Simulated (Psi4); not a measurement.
**CH3BO (SMILES [H]B([H])([H])<-[C-]#[O+]) at BP86/d-aug-cc-pVDZ (sweep point 5)**

Aim: the vertical ionisation energy of CH3BO at BP86/d-aug-cc-pVDZ (sweep point 5), from 2 runs. The job is set up through a Python script.

Program for the calculation: Psi4 1.11.

## (1) The structure to begin with

CH3BO has 6 atoms, charge 0, and is taken as a singlet. As SMILES, `[H]B([H])([H])<-[C-]#[O+]`. The shape is that of a GFN2-xTB optimisation.

Bond lengths: B1–C2 1.474 Å, C2–O3 1.142 Å, B1–H4 1.187 Å, B1–H5 1.186 Å, B1–H6 1.187 Å. Angles: B1–C2–O3 178.9°, C2–B1–H4 105.5°, C2–B1–H5 107.4°, C2–B1–H6 105.7°, H4–B1–H5 112.6°, H4–B1–H6 112.5°, H5–B1–H6 112.6°.

## (2) A single-point energy at BP86/d-aug-cc-pVDZ (sweep point 5)

ch3bo.py reads:

```python
import psi4

psi4.set_memory(1600000000)
psi4.set_num_threads(1)
psi4.core.set_output_file('run.log', False)

m = psi4.geometry("""
0 1
B     -0.013250     0.005270    -0.516110
C      0.011910     0.007900     0.957520
O      0.044170    -0.008430     2.099160
H      1.125420     0.004210    -0.852220
H     -0.589380     0.982500    -0.862300
H     -0.578870    -0.991440    -0.826050
symmetry c1
""")

psi4.set_options({
    'reference': 'rks',
    'puream': True,
    'scf_type': 'pk',
    'dft_radial_points': 99,
    'dft_spherical_points': 590,
})

e, wfn = psi4.energy('bp86/d-aug-cc-pVDZ', return_wfn=True)
print(f'total energy {e:.8f} hartree = {e * 27.211386:.5f} eV')
for k, v in sorted(psi4.core.scalar_variables().items()):
    print(f'{k:45s} {v:18.10f}')
```

On the command line:

```bash
$ python ch3bo.py
```

run.log:

```text
[...]
  Running in c1 symmetry.
[...]
  Nuclear repulsion =   57.076153612729442
[...]
  Multiplicity = 1
[...]
  Nalpha       = 11
  Nbeta        = 11
[...]
    Number of basis functions: 135
[...]
   @RKS iter   1:  -139.68427333402065   -2.98699e-01   4.98287e-03 ADIIS/DIIS
[...]
   @RKS iter   9:  -139.98116333034793   -3.51636e-09   3.30813e-07 DIIS
[...]
    Orbital Energies [Eh]
    ---------------------
    Doubly Occupied:
       1A    -18.917844     2A    -10.069418     3A     -6.482512
       4A     -1.098366     5A     -0.606189     6A     -0.507091
       7A     -0.457952     8A     -0.457883     9A     -0.367328
      10A     -0.310095    11A     -0.309658
[...]
  @RKS Final Energy:  -139.98116333034793
   => Energetics <=
    Nuclear Repulsion Energy =             57.0761536127294420
    One-Electron Energy =                -301.2317042685336901
    Two-Electron Energy =                 123.2809030559369603
    DFT Exchange-Correlation Energy =     -19.1065157304806625
    Empirical Dispersion Energy =           0.0000000000000000
    VV10 Nonlocal Energy =                  0.0000000000000000
    Total Energy =                       -139.9811633303479255
[...]
 Multipole Moments:
 ------------------------------------------------------------------------------------
     Multipole            Electronic (a.u.)      Nuclear  (a.u.)        Total (a.u.)
 ------------------------------------------------------------------------------------
 L = 1.  Multiply by 2.5417464519 to convert [e a0] to [Debye]
 Dipole X            :          0.0619984           -0.0565855            0.0054129
 Dipole Y            :          0.0128324           -0.0100865            0.0027459
 Dipole Z            :          3.9095996           -3.5122344            0.3973652
 Magnitude           :                                                    0.3974115
[...]
```

Standard output:

```text
total energy -139.98116333 hartree = -3809.08147 eV
CURRENT ENERGY                                   -139.9811633303
CURRENT REFERENCE ENERGY                         -139.9811633303
DD SOLVATION ENERGY                                 0.0000000000
DFT FUNCTIONAL TOTAL ENERGY                      -139.9811633303
DFT TOTAL ENERGY                                 -139.9811633303
DFT VV10 ENERGY                                     0.0000000000
DFT XC ENERGY                                     -19.1065157305
GRID ELECTRONS ALPHA                               10.9999778293
GRID ELECTRONS BETA                                10.9999778293
GRID ELECTRONS TOTAL                               21.9999556586
NUCLEAR REPULSION ENERGY                           57.0761536127
ONE-ELECTRON ENERGY                              -301.2317042685
PCM POLARIZATION ENERGY                             0.0000000000
PE ENERGY                                           0.0000000000
SCF ITERATION ENERGY                             -139.9811633303
SCF ITERATIONS                                      9.0000000000
SCF TOTAL ENERGY                                 -139.9811633303
TWO-ELECTRON ENERGY                               123.2809030559
XC GRID RADIAL POINTS                              99.0000000000
XC GRID SPHERICAL POINTS                          590.0000000000
XC GRID TOTAL POINTS                           338152.0000000000
```

Run time: 74 s. Hardware: 1 thread of Intel Xeon at 2.50GHz (Skylake/Cascade Lake), shared host; peak memory 0.98 GiB.

## (3) The doublet cation

job.py reads:

```python
import psi4

psi4.set_memory(1600000000)
psi4.set_num_threads(1)
psi4.set_output_file('psi4.out', False)

molecule = psi4.geometry("""
1 2
B     -0.013250     0.005270    -0.516110
C      0.011910     0.007900     0.957520
O      0.044170    -0.008430     2.099160
H      1.125420     0.004210    -0.852220
H     -0.589380     0.982500    -0.862300
H     -0.578870    -0.991440    -0.826050
symmetry c1
""")

psi4.set_options({
    'basis': 'd-aug-cc-pVDZ',
    'reference': 'uks',
    'puream': True,
    'scf_type': 'pk',
    'dft_radial_points': 99,
    'dft_spherical_points': 590,
    'maxiter': 150,
})

E = psi4.energy('bp86')
print(f'bp86 energy: {E:.10f} Eh')
```

On the command line:

```bash
$ python job.py
```

psi4.out:

```text
[...]
  Running in c1 symmetry.
[...]
  Nuclear repulsion =   57.076153612729442
[...]
  Multiplicity = 2
[...]
  Nalpha       = 11
  Nbeta        = 10
[...]
    Number of basis functions: 135
[...]
   @UKS iter   1:  -139.33094316481260    5.46312e-02   4.02255e-03 DIIS/ADIIS
[...]
   @UKS iter  20:  -139.53368658212906   -5.28945e-07   2.79988e-07 DIIS
[...]
   @S^2 Observed:                7.548333451E-01
[...]
    Orbital Energies [Eh]
    ---------------------
    Alpha Occupied:
       1A    -19.194429     2A    -10.336456     3A     -6.813049
       4A     -1.360125     5A     -0.901211     6A     -0.765841
       7A     -0.724087     8A     -0.712404     9A     -0.676266
      10A     -0.636628    11A     -0.603208
    Alpha Virtual:
      12A     -0.366143    13A     -0.354065    14A     -0.191775
      15A     -0.148502    16A     -0.139553    17A     -0.135195
      18A     -0.125311    19A     -0.122978    20A     -0.121805
      21A     -0.081803    22A     -0.078910    23A     -0.078525
      24A     -0.060490    25A     -0.054500    26A     -0.052842
[...]
  @UKS Final Energy:  -139.53368658212906
   => Energetics <=
    Nuclear Repulsion Energy =             57.0761536127294420
    One-Electron Energy =                -295.0150529467936167
    Two-Electron Energy =                 117.1787107739868645
    DFT Exchange-Correlation Energy =     -18.7734980220517826
    Empirical Dispersion Energy =           0.0000000000000000
    VV10 Nonlocal Energy =                  0.0000000000000000
    Total Energy =                       -139.5336865821290644
[...]
 Multipole Moments:
 ------------------------------------------------------------------------------------
     Multipole            Electronic (a.u.)      Nuclear  (a.u.)        Total (a.u.)
 ------------------------------------------------------------------------------------
 L = 1.  Multiply by 2.5417464519 to convert [e a0] to [Debye]
 Dipole X            :         -0.0501242           -0.0565855           -0.1067097
 Dipole Y            :          0.1477500           -0.0100865            0.1376635
 Dipole Z            :          2.1329737           -3.5122344           -1.3792607
 Magnitude           :                                                    1.3902152
[...]
```

Standard output:

```text
bp86 energy: -139.5336865821 Eh
```

Wall time 3.1 min (1 thread of Intel Xeon at 2.50GHz (Skylake/Cascade Lake), shared host); peak memory 0.99 GiB.

## (4) What came out

At BP86/d-aug-cc-pVDZ (sweep point 5):

| quantity | value |
| --- | --- |
| singlet CH3BO: total energy | -139.98116 Eh |
| singlet CH3BO: dipole moment | 1.01 D |
| singlet CH3BO: HOMO energy | -8.43 eV |
| singlet CH3BO: LUMO energy | -2.59 eV |
| singlet CH3BO: HOMO–LUMO gap | 5.84 eV |
| doublet cation: total energy | -139.53369 Eh |
| doublet cation: HOMO energy (highest over α and β) | -16.00 eV |
| doublet cation: LUMO energy (lowest over α and β) | -15.90 eV |
| doublet cation: ⟨S²⟩ | 0.755 |
| vertical ionisation energy (to the doublet cation) | 12.176 eV |

Removing an electron at fixed nuclei costs 12.18 eV (281 kcal/mol). −ε(HOMO) before ionisation, 8.43 eV, is 3.75 eV below this ionisation energy.
